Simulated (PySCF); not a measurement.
**One shape, several levels: C2H5Cl (SMILES CCCl)**

We compute a comparison of 6 runs (HF/STO-3G, HF/cc-pVDZ, HF/def2-SVP, wB97X/6-31G*, B3LYP/6-31G*, PBE0/def2-SVP) of C2H5Cl. The job is set up through a Python script.

Program for the calculation: PySCF 2.14.0.

### Step 1. Starting point

C2H5Cl: 8 atoms, total charge 0, spin state singlet. As SMILES, `CCCl`. The shape is that of a PBE0-D4/def2-TZVP optimisation.

Bond lengths: C1–C2 1.507 Å, C2–Cl3 1.788 Å, C1–H4 1.094 Å, C1–H5 1.091 Å, C1–H6 1.091 Å, C2–H7 1.089 Å, C2–H8 1.089 Å. Some angles: C1–C2–Cl3 111.4°, C1–C2–H7 111.9°, C1–C2–H8 111.9°, Cl3–C2–H7 106.3°, Cl3–C2–H8 106.3°, C2–C1–H4 109.6°, C2–C1–H5 111.0°, C2–C1–H6 111.0°, H7–C2–H8 108.7°, H4–C1–H5 108.4°.

### Step 2. Energy and gradient at HF/STO-3G (run 1)

Contents of calc.py:

```python
import pyscf.grad
from pyscf import gto, scf

system = gto.M(
    atom='''
C     -0.837168     1.107002    -0.587667
C      0.523549    -1.170024     0.448111
Cl     3.527760    -0.329682     1.745124
H     -2.663210     0.528330    -1.364704
H      0.255208     2.001125    -2.090264
H     -1.172745     2.503944     0.890987
H      0.897658    -2.571955    -1.012402
H     -0.531051    -2.068721     1.970833
''',
    basis='sto-3g',
    max_memory=1860,
    unit='bohr',
    verbose=4,
)

myscf = scf.RHF(system)
myscf.conv_tol = 1e-10
myscf.kernel()
if not myscf.converged:
    myscf = myscf.newton().run(myscf.mo_coeff, myscf.mo_occ)

e_final = myscf.e_tot
print(f'total energy: {e_final:.8f} hartree')
grad = myscf.Gradients().kernel()
dip = myscf.dip_moment()
pop, q = myscf.mulliken_pop()
```

Started as:

```
$ OMP_NUM_THREADS=1 python calc.py
```

Log:

```text
PySCF version 2.14.0

[... 58 lines left out ...]
converged SCF energy = -532.305003358139
total energy: -532.30500336 hartree
[... 11 lines left out ...]
Dipole moment(X, Y, Z, Debye): -2.21437, -0.43065, -0.98786
[... 33 lines left out ...]
charge of    7H =      0.09477
```

Run time: 1.5 s. Hardware: 1 thread of Arm Neoverse V1, shared host; peak memory 0.12 GiB.

### Step 3. Energy and gradient at HF/cc-pVDZ (run 2)

Contents of start.xyz:

```xyz
8

C     -0.443010     0.585800    -0.310980
C      0.277050    -0.619150     0.237130
Cl     1.866810    -0.174460     0.923480
H     -1.409310     0.279580    -0.722170
H      0.135050     1.058950    -1.106120
H     -0.620590     1.325030     0.471490
H      0.475020    -1.361020    -0.535740
H     -0.281020    -1.094720     1.042920
```

Contents of calc.py:

```python
import pyscf.grad
from pyscf import gto, scf

mol = gto.Mole()
mol.atom = 'start.xyz'
mol.max_memory = 1860
mol.verbose = 4
mol.charge = 0
mol.basis = 'cc-pvdz'
mol.build()

mf = scf.RHF(mol)
mf.conv_tol = 1e-10
mf.kernel()
if not mf.converged:
    mf = mf.newton().run(mf.mo_coeff, mf.mo_occ)

energy = mf.e_tot
print('E(%s) = %.9f' % ('HF', energy))
grad = mf.Gradients().kernel()
mf.analyze()
```

Started as:

```
$ OMP_NUM_THREADS=1 python calc.py
```

Log:

```text
PySCF version 2.14.0

[... 84 lines left out ...]
MO #1   energy= -104.810423896562  occ= 2
[... 13 lines left out ...]
MO #15  energy= -0.504193917960396 occ= 2
[... 13 lines left out ...]
MO #29  energy= 0.684981224546882  occ= 0
[... 13 lines left out ...]
MO #43  energy= 1.02457527069531   occ= 0
[... 13 lines left out ...]
MO #57  energy= 1.94569731424705   occ= 0
[... 13 lines left out ...]
MO #71  energy= 2.92413725564364   occ= 0
[... 82 lines left out ...]
Dipole moment(X, Y, Z, Debye): -2.07563, -0.39175, -0.92798
```

It took 4.2 s on 1 thread of Arm Neoverse V1, shared host; peak memory 0.14 GiB.

Runs 3 to 5 aren't shown in full; the table further down has their settings and results.

### Step 4. Energy and forces at PBE0/def2-SVP (run 6)

Contents of input.py:

```python
import pyscf.grad
from pyscf import gto, dft

mol = gto.M(
    atom='''
C     -0.443010     0.585800    -0.310980
C      0.277050    -0.619150     0.237130
Cl     1.866810    -0.174460     0.923480
H     -1.409310     0.279580    -0.722170
H      0.135050     1.058950    -1.106120
H     -0.620590     1.325030     0.471490
H      0.475020    -1.361020    -0.535740
H     -0.281020    -1.094720     1.042920
''',
    spin=0,
    basis='def2-svp',
    max_memory=1860,
    verbose=3,
)

mf = dft.RKS(mol)
mf.xc = 'pbe0'
mf.grids.level = 5
mf.conv_tol = 1e-10
mf.kernel()
if not mf.converged:
    mf = mf.newton().run(mf.mo_coeff, mf.mo_occ)

etot = mf.e_tot
print('E = %.10f Eh' % etot)
grad = mf.Gradients().kernel()
mf.analyze()
```

Started as:

```
$ OMP_NUM_THREADS=1 python input.py
```

Log:

```text
converged SCF energy = -538.970182821912
[... 20 lines left out ...]
MO #11  energy= -0.490009258949769 occ= 2
[... 11 lines left out ...]
MO #23  energy= 0.159102602532571  occ= 0
[... 11 lines left out ...]
MO #35  energy= 0.685228069007771  occ= 0
[... 11 lines left out ...]
MO #47  energy= 1.25515519587432   occ= 0
[... 11 lines left out ...]
MO #59  energy= 1.95739905376937   occ= 0
[... 11 lines left out ...]
MO #71  energy= 3.0244753737291    occ= 0
[... 9 lines left out ...]
Dipole moment(X, Y, Z, Debye): -1.77833, -0.35356, -0.79203
```

It took 16 s on 1 thread of Arm Neoverse V1, shared host; peak memory 0.7 GiB.

### Step 5. All runs side by side

```tsv
run	level	integration grid	Cartesian functions	energy (Eh)	dipole moment (D)	HOMO energy (eV)	LUMO energy (eV)	wall time
1	HF/STO-3G	–	no	-532.305003	2.46	-10.17	10.15	1.5 s
2	HF/cc-pVDZ	–	no	-538.158834	2.31	-11.62	4.67	4.2 s
3	HF/def2-SVP	–	no	-537.945848	2.21	-11.54	4.63	3.3 s
4	wB97X/6-31G* (spherical functions)	5	no	-539.380593	2.23	-10.72	3.61	20 s
5	B3LYP/6-31G* (Cartesian functions)	5	yes	-539.425724	2.16	-7.93	1.03	16 s
6	PBE0/def2-SVP	5	no	-538.970183	1.98	-8.09	1.46	16 s
```

### Step 6. What came out

| quantity | value |
| --- | --- |
| run 6: total energy | -538.97018 Eh |
| run 6: dipole moment | 1.98 D |
| run 6: HOMO energy | -8.09 eV |
| run 6: LUMO energy | 1.46 eV |
| run 6: HOMO–LUMO gap | 9.55 eV |
| run 6: largest force on an atom | 0.338 eV/Å |

In words: The dipole moment (its size) runs from 1.98 D (PBE0/def2-SVP) to 2.46 D (HF/STO-3G). The two ends differ in method and basis. The HOMO–LUMO gap runs from 8.96 eV (B3LYP/6-31G*) to 20.32 eV (HF/STO-3G). Totals of different functionals can't be ranked against each other. In run 1 the basis is minimal, so the values are rough. All runs together took 62 s, the longest 20 s.
